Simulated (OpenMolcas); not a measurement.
# NH+ (SMILES [NH+]), step by step

Aim: a series of 9 runs (ROHF/6-31G**, CASSCF(5,5)/6-31G**, CASPT2(5,5)/6-31G**, CASPT2[IPEA 0](5,5)/6-31G**, SC-NEVPT2(5,5)/6-31G**, PC-NEVPT2(5,5)/6-31G**, MC-PDFT[tPBE](5,5)/6-31G**, MRCI(5,5)/6-31G**, and more) of NH+. 

Program for the calculation: OpenMolcas 26.06.

## (1) Starting point

NH+ has 2 atoms, charge +1, and is taken as a doublet. As SMILES, `[NH+]`. The N1–H2 distance was set to 2.185 Å, away from the relaxed value.

## (2) A single-point energy at ROHF/6-31G(d,p) (spherical functions) (run 1)

mol.xyz

```xyz
2

N      0.000000     0.000000    -1.092650
H      0.000000     0.000000     1.092650
```

step1.input

```
* HN Hartree-Fock
&GATEWAY
BasLib=$CurrDir
Coord=mol.xyz
Basis=6-31Gss
Group=NoSym
&SEWARD
&SCF
UHF
Charge=1
Spin=2
PrOrbitals=1 1
&RASSCF
FileOrb=$Project.UnaOrb
Spin=2
Nactel=1 0 0
Inactive=3
Ras2=1
OutOrbitals=Canonical
OrbListing=Nothing
```

The basis set 6-31G** is read from a file made from the Basis Set Exchange's data (not shown).

On the command line:

```
$ export MOLCAS_MEM=1860
$ pymolcas step1.input > step1.log
```

What it wrote, cut to the lines that bear on the results:

```text
--- Start Module: gateway ---
[...]
--- Stop Module: gateway /rc=_RC_ALL_IS_WELL_ ---
[...]
      Basis functions           19
[...]
--- Start Module: scf ---
[...]
       Convergence after  21 Iterations
[...]
::    Total SCF energy                                -54.3804636926
[...]
      Total spin, S                                     0.8550709784
[...]
--- Stop Module: scf /rc=_RC_ALL_IS_WELL_ ---
--- Start Module: rasscf ---
[...]
      Number of active orbitals                  1
[...]
      Spin quantum number                      0.5
[...]
      Active orbitals                            1
[...]
      Number of CSFs                             1
[...]
      Number of root(s) required                 1
[...]
      Convergence after 10 iterations
[...]
      printout of CI-coefficients larger than  0.05 for root  1
      energy=     -54.323255
      conf/sym  1     Coeff  Weight
             1  u   1.00000 1.00000
      Natural orbitals and occupation numbers for root  1
      sym 1:   1.000000
      ************************************************************************************************************************
      *                                                    Final results                                                     *
[...]
::    RASSCF root number  1 Total energy:    -54.32325479
[...]
      Total electronic charge=    7.000000
      Total            charge=    1.000000
[...]
      Dipole Moment (debye):
      Origin of the operator (angstrom)=    0.0000    0.0000   -0.9459
                   X= -7.2107E-14               Y= -1.6310E-14               Z=  6.0747E+00           Total=  6.0747E+00
      Center of Charge (angstrom)
[...]
--- Stop Module: rasscf /rc=_RC_ALL_IS_WELL_ ---
[...]
```

It took 2.5 s on 1 thread of Arm Neoverse V1, shared host; peak memory 0.37 GiB.

## (3) The energy at CASSCF(5,5)/6-31G(d,p) (spherical functions) (run 2)

mol.xyz is that of step 2.

step2.input

```
* HN CASSCF
>>> EXPORT MOLCAS_PRINT=2
&GATEWAY
BasLib = $CurrDir
Coord = mol.xyz
Basis = 6-31Gss
Group = NoSym
&SEWARD
&RASSCF
FileOrb = $CurrDir/step1.RasOrb
Spin = 2
Nactel = 5 0 0
Inactive = 1
Ras2 = 5
OrbListing = Nothing
OrbAppear = Compact
```

The basis set 6-31G** is read from a file made from the Basis Set Exchange's data (not shown).

On the command line:

```
$ export MOLCAS_MEM=1860
$ pymolcas step2.input > step2.log
```

What it wrote, cut to the lines that bear on the results:

```text
--- Start Module: gateway ---
[...]
--- Stop Module: gateway /rc=_RC_ALL_IS_WELL_ ---
--- Start Module: seward ---
[...]
      Basis functions           19
--- Stop Module: seward /rc=_RC_ALL_IS_WELL_ ---
--- Start Module: rasscf ---
[...]
      Number of active orbitals                  5
[...]
      Spin quantum number                      0.5
[...]
      Active orbitals                            5
[...]
      Number of CSFs                            75
[...]
      Number of root(s) required                 1
[...]
      Convergence after 11 iterations
[...]
      printout of CI-coefficients larger than  0.05 for root  1
      energy=     -54.412441
      conf/sym  11111     Coeff  Weight
             1  22u00  -0.87747 0.76996
             6  2udu0  -0.23367 0.05460
            16  2uud0  -0.13337 0.01779
            30  20u20  -0.36774 0.13523
            41  02u02  -0.11743 0.01379
            75  00u22  -0.05331 0.00284
      Natural orbitals and occupation numbers for root  1
      sym 1:   1.960775   1.644387   1.000000   0.350933   0.043906
      ************************************************************************************************************************
      *                                                    Final results                                                     *
[...]
::    RASSCF root number  1 Total energy:    -54.41244095
[...]
      Total electronic charge=    7.000000
      Total            charge=    1.000000
[...]
      Dipole Moment (debye):
      Origin of the operator (angstrom)=    0.0000    0.0000   -0.9459
                   X= -5.3930E-14               Y=  4.3612E-15               Z=  1.6673E+00           Total=  1.6673E+00
      Center of Charge (angstrom)
[...]
--- Stop Module: rasscf /rc=_RC_ALL_IS_WELL_ ---
[...]
```

Wall time 1.8 s (1 thread of Arm Neoverse V1, shared host); peak memory 0.37 GiB.

Runs 3 to 8 aren't shown in full; the table further down has their settings and results.

## (4) A single-point energy at MRACPF(5,5)/6-31G(d,p) (spherical functions) (run 9)

mol.xyz is that of step 3.

step9.input

```
>>> EXPORT MOLCAS_PRINT=2

&GATEWAY
  BasLib=$CurrDir
  Coord=mol.xyz
  Basis=6-31Gss
  Group=NoSym

&SEWARD

&RASSCF
  FileOrb=$CurrDir/step2.RasOrb
  Spin=2
  Nactel=5 0 0
  Inactive=1
  Ras2=5
  OrbListing=Nothing
  OrbAppear=Compact

&MOTRA
  LumOrb
  Frozen=1

&GUGA
  Electrons=5
  Spin=2
  Inactive=0
  Active=5
  CIAll=1

&MRCI
  ACPF
```

The basis set 6-31G** is read from a file made from the Basis Set Exchange's data (not shown).

On the command line:

```
$ export MOLCAS_MEM=1860
$ pymolcas step9.input > step9.log
```

What it wrote, cut to the lines that bear on the results:

```text
--- Start Module: gateway ---
[...]
--- Stop Module: gateway /rc=_RC_ALL_IS_WELL_ ---
[...]
      Basis functions           19
[...]
      Number of active orbitals                  5
[...]
      Spin quantum number                      0.5
[...]
      Active orbitals                            5
[...]
      Number of CSFs                            75
[...]
      Number of root(s) required                 1
[...]
      Convergence after  4 iterations
[...]
      printout of CI-coefficients larger than  0.05 for root  1
      energy=     -54.412441
      conf/sym  11111     Coeff  Weight
             1  22u00  -0.87748 0.76996
             6  2udu0  -0.23367 0.05460
            16  2uud0  -0.13337 0.01779
            30  20u20  -0.36774 0.13523
            41  02u02  -0.11743 0.01379
            75  00u22  -0.05331 0.00284
      Natural orbitals and occupation numbers for root  1
      sym 1:   1.960775   1.644388   1.000000   0.350931   0.043905
      ************************************************************************************************************************
      *                                                    Final results                                                     *
[...]
::    RASSCF root number  1 Total energy:    -54.41244095
[...]
      Dipole Moment (debye):
      Origin of the operator (angstrom)=    0.0000    0.0000   -0.9459
                   X= -9.4278E-14               Y= -9.2746E-15               Z=  1.6673E+00           Total=  1.6673E+00
      Center of Charge (angstrom)
[...]
      *** WARNING: Default frozen orbitals is overwritten by user input.
      *** Default values:   1
[...]
--- Start Module: guga ---
[...]
--- Stop Module: guga /rc=_RC_ALL_IS_WELL_ ---
--- Start Module: mrci ---
[...]
       USE THE DEFAULT ACPF G-VALUE GFAC=  0.40000000000000002
[...]
    MR ACPF CALCULATION.
[...]
            REFERENCE CI ENERGY:   -54.41244095
[...]
        ACPF CORRELATION ENERGY:    -0.06830678
                    ACPF ENERGY:   -54.48074773
[...]
      Total electronic charge=    7.000000
      Total            charge=    1.000000
[...]
  ACPF State   1     Total energy:    -54.48074773
[...]
--- Stop Module: mrci /rc=_RC_ALL_IS_WELL_ ---
[...]
```

It took 1.9 s on 1 thread of Arm Neoverse V1, shared host; peak memory 0.37 GiB.

## (5) The series

| run | level | active rule | inactive | energy (Eh) | wall time |
| --- | --- | --- | --- | --- | --- |
| 1 | ROHF/6-31G** (spherical functions) | – | – | -54.323255 | 2.5 s |
| 2 | CASSCF(5,5)/6-31G** (spherical functions) | full valence | 1 | -54.412441 | 1.8 s |
| 3 | CASPT2(5,5)/6-31G** (spherical functions) | full valence | 1 | -54.467795 | 1.8 s |
| 4 | CASPT2[IPEA 0](5,5)/6-31G** (spherical functions) | full valence | 1 | -54.471449 | 1.7 s |
| 5 | SC-NEVPT2(5,5)/6-31G** (spherical functions) | full valence | 1 | -54.465427 | 1.8 s |
| 6 | PC-NEVPT2(5,5)/6-31G** (spherical functions) | full valence | 1 | -54.466241 | 1.7 s |
| 7 | MC-PDFT[tPBE](5,5)/6-31G** (spherical functions) | full valence | 1 | -54.525666 | 1.9 s |
| 8 | MRCI(5,5)/6-31G** (spherical functions) | full valence | 1 | -54.479665 | 1.9 s |
| 9 | MRACPF(5,5)/6-31G** (spherical functions) | full valence | 1 | -54.480748 | 1.9 s |

## (6) Summary of results

| quantity | value |
| --- | --- |
| run 9, MRACPF(5,5)/6-31G**: total energy | -54.48075 Eh |

**Reading.** Below the ROHF energy at the same shape and in the same basis (6-31G**): CASSCF(5,5) -89.2 mEh; CASPT2(5,5) -144.5 mEh; CASPT2[IPEA 0](5,5) -148.2 mEh; SC-NEVPT2(5,5) -142.2 mEh; PC-NEVPT2(5,5) -143.0 mEh; MRCI(5,5) -156.4 mEh. Active-space methods hold only the correlation inside their space unless a perturbation or CI step follows. All runs together took 17 s, the longest 2.5 s.
